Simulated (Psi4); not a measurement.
**CF (SMILES [C]F): U-r2SCAN/cc-pVTZ (sweep point 8)**

Aim: the vertical ionisation energy of CF at U-r2SCAN/cc-pVTZ (sweep point 8), from 2 runs. 

The calculation is run with Psi4 1.11.

4 further runs of the same task are left out: 4 set aside as unsound or not needed.

## 1. The system as given

CF: 2 atoms, total charge 0, spin state doublet. As SMILES, `[C]F`. The shape is that of a PBE0-D4/def2-TZVP optimisation.

Bond lengths: C1–F2 1.268 Å.

## 2. The energy at U-r2SCAN/cc-pVTZ (sweep point 8)

Input file cf.py:

```python
import psi4

psi4.set_memory(1600000000)
psi4.set_num_threads(1)
psi4.set_output_file('output.dat', False)

mol = psi4.geometry("""
0 2
C      0.000000     0.000000     0.003080
F      0.000000     0.000000     1.271320
symmetry c1
""")

options = {'basis': 'cc-pVTZ', 'reference': 'uks', 'puream': True, 'scf_type': 'pk', 'dft_radial_points': 250, 'dft_spherical_points': 1202, 'maxiter': 100}
psi4.set_options(options)

energy_value, wavefunction = psi4.energy('r2scan', molecule=mol, return_wfn=True)
print('E =', round(energy_value, 9))
```

On the command line:

```console
python cf.py
```

output.dat:

```text
[...]
  Running in c1 symmetry.
[...]
  Nuclear repulsion =   22.531673323803066
[...]
  Multiplicity = 2
[...]
  Nalpha       = 8
  Nbeta        = 7
[...]
    Number of basis functions: 60
[...]
   @UKS iter   1:  -137.74574376832032   -3.08749e-01   3.54419e-03 DIIS/ADIIS
[...]
   @UKS iter   8:  -137.76812960134635   -1.11121e-08   3.57740e-07 DIIS
[...]
   @S^2 Observed:                7.556544875E-01
[...]
    Orbital Energies [Eh]
    ---------------------
    Alpha Occupied:
       1A    -24.598552     2A    -10.179438     3A     -1.292372
       4A     -0.659775     5A     -0.512593     6A     -0.507109
       7A     -0.382089     8A     -0.181812
    Alpha Virtual:
       9A     -0.134764    10A      0.123584    11A      0.283941
      12A      0.313512    13A      0.316802    14A      0.384905
      15A      0.618671    16A      0.634475    17A      0.648441
      18A      0.726242    19A      0.730506    20A      0.844382
      21A      0.852716    22A      1.108943    23A      1.448405
      24A      1.847737    25A      1.849292    26A      1.875808
[...]
  @UKS Final Energy:  -137.76812960134635
   => Energetics <=
    Nuclear Repulsion Energy =             22.5316733238030658
    One-Electron Energy =                -234.1173022695781185
    Two-Electron Energy =                  89.4901300859526998
    DFT Exchange-Correlation Energy =     -15.6726307415239923
    Empirical Dispersion Energy =           0.0000000000000000
    VV10 Nonlocal Energy =                  0.0000000000000000
    Total Energy =                       -137.7681296013463452
[...]
 Multipole Moments:
 ------------------------------------------------------------------------------------
     Multipole            Electronic (a.u.)      Nuclear  (a.u.)        Total (a.u.)
 ------------------------------------------------------------------------------------
 L = 1.  Multiply by 2.5417464519 to convert [e a0] to [Debye]
 Dipole X            :          0.0000000            0.0000000            0.0000000
 Dipole Y            :          0.0000000            0.0000000            0.0000000
 Dipole Z            :          0.8107606           -0.4631463            0.3476143
 Magnitude           :                                                    0.3476143
[...]
```

Standard output:

```text
E = -137.768129601
```

Wall time 44 s (1 thread of Intel Xeon at 2.70GHz, shared host); peak memory 1.1 GiB.

## 3. The singlet cation at the same level

Input file job.py:

```python
import psi4

psi4.set_memory('1600 MB')
psi4.set_num_threads(1)
psi4.set_output_file('psi4.out', False)

mol = psi4.geometry("""
1 1
C      0.000000     0.000000     0.003080
F      0.000000     0.000000     1.271320
symmetry c1
""")

psi4.set_options(dict(puream=True, scf_type='pk', dft_radial_points=250, dft_spherical_points=1202))

result = psi4.energy('r2scan/cc-pVTZ')
print(f'total energy {result:.8f} hartree = {result * 27.211386:.5f} eV')
```

On the command line:

```console
python job.py
```

psi4.out:

```text
[...]
  Running in c1 symmetry.
[...]
  Nuclear repulsion =   22.531673323803066
[...]
  Multiplicity = 1
[...]
  Nalpha       = 7
  Nbeta        = 7
[...]
    Number of basis functions: 60
[...]
   @RKS iter   1:  -137.39766723577975    3.93273e-02   2.20955e-03 ADIIS/DIIS
[...]
   @RKS iter   7:  -137.40868043859518   -3.53020e-09   1.00490e-07 DIIS
[...]
    Orbital Energies [Eh]
    ---------------------
    Doubly Occupied:
       1A    -25.027535     2A    -10.694102     3A     -1.696919
       4A     -1.050797     5A     -0.893829     6A     -0.893829
       7A     -0.771661
[...]
  @RKS Final Energy:  -137.40868043859518
   => Energetics <=
    Nuclear Repulsion Energy =             22.5316733238030658
    One-Electron Energy =                -227.9359297348713369
    Two-Electron Energy =                  83.2387412706051180
    DFT Exchange-Correlation Energy =     -15.2431652981320358
    Empirical Dispersion Energy =           0.0000000000000000
    VV10 Nonlocal Energy =                  0.0000000000000000
    Total Energy =                       -137.4086804385951837
[...]
 Multipole Moments:
 ------------------------------------------------------------------------------------
     Multipole            Electronic (a.u.)      Nuclear  (a.u.)        Total (a.u.)
 ------------------------------------------------------------------------------------
 L = 1.  Multiply by 2.5417464519 to convert [e a0] to [Debye]
 Dipole X            :         -0.0000000            0.0000000           -0.0000000
 Dipole Y            :          0.0000000            0.0000000            0.0000000
 Dipole Z            :         -0.1767786           -0.4631463           -0.6399249
 Magnitude           :                                                    0.6399249
[...]
```

Standard output:

```text
total energy -137.40868044 hartree = -3739.08064 eV
```

Run time: 29 s. Hardware: 1 thread of Intel Xeon at 2.70GHz, shared host; peak memory 1.1 GiB.

## 4. Outcome

Level: U-r2SCAN/cc-pVTZ (sweep point 8).

```
                                          quantity          value
                          doublet CF: total energy  -137.76813 Eh
                         doublet CF: dipole moment         0.88 D
    doublet CF: HOMO energy (highest over α and β)       -4.95 eV
     doublet CF: LUMO energy (lowest over α and β)       -3.67 eV
                                  doublet CF: ⟨S²⟩          0.756
                      singlet cation: total energy  -137.40868 Eh
                       singlet cation: HOMO energy      -21.00 eV
                       singlet cation: LUMO energy      -14.45 eV
                     singlet cation: HOMO–LUMO gap        6.55 eV
vertical ionisation energy (to the singlet cation)       9.781 eV
```

What this shows: Removing an electron at fixed nuclei costs 9.78 eV (944 kJ/mol). 
